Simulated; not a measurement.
The (115) face of germanium in a growth gas of 10 Torr H2 at 900 K. For the counts of H on the top face that lie lowest in this gas, and for the bare face, the lowest of the starts tried (cell area 86.2 Å²). G₀ is the top face's excess energy a cell: the slab's energy less bulk crystal and ½ H2 at 0 K for each atom, less the H-closed bottom (half the excess of the slab with H on both faces). Vibrations of the surface, zero-point energies and the entropy of mixing on the surface are left out, and the structures are those that fit small cells.

Level of theory: PBE (plane waves to 420 eV, PAW).

| structure (named by its start) | H | G₀ (eV a cell) |
|---|---|---|
| 2 pairs of surface atoms bonded, no caps | 0 | 4.65 |
| 2 pairs of surface atoms bonded, H on all but both atoms of one pair (paired Ge atom 1.1 Å lower) | 4 | 3.10 |
| 2 pairs of surface atoms bonded, H on 5 of 6 dangling bonds, none on a Ge atom 0.8 Å lower (ends with 1.0 μB) | 5 | 2.81 |
| 2 pairs of surface atoms bonded, H on every dangling bond | 6 | 2.10 |
| unpaired: 0 pairs of surface atoms bonded, H on every dangling bond | 10 | 2.69 |

Gas data: H2 has Θ_rot = 85.35 K, σ = 2, Θ_vib = 5987 K.

### Question
Find the chemical potential of H in this gas, then the surface energy of each structure. Which one does the gas favour?

### Answer
For an ideal gas μ = −kT ln(q_t q_r q_v) with q_t = (2πmkT/h²)^(3/2) kT/p, q_r = T/(σΘ_rot), q_v = 1/(1 − e^(−Θ_vib/T)); kT = 0.0776 eV. H2: q_t = 1.35e8, q_r = 5.27, q_v = 1.001, μ = -1.581 eV, so Δμ(H) = -0.791 eV. With γ = (G₀ − n_H Δμ(H))/A and 1 eV/Å² = 16.02 J/m²: 0 H: 0.86 J/m²; 4 H: 1.16 J/m²; 5 H: 1.26 J/m²; 6 H: 1.27 J/m²; 10 H: 1.97 J/m². Lowest: 2 pairs of surface atoms bonded, no caps, by 0.30 J/m².

Loss of hydrogen. The H-covered start (6 H) and the lowest bare one cross where Δμ(H) = (G₀(H) − G₀(bare))/n_H = -0.43 eV; at 10 Torr H2 the formula above reaches that value near 530 K. Above it the bare face is lower. The bare row is the best of small cells; a real clean face may reconstruct on a larger one and lie lower, which would bring the crossing down, and partly covered structures and the entropy of mixing smear the change over a range of temperature.
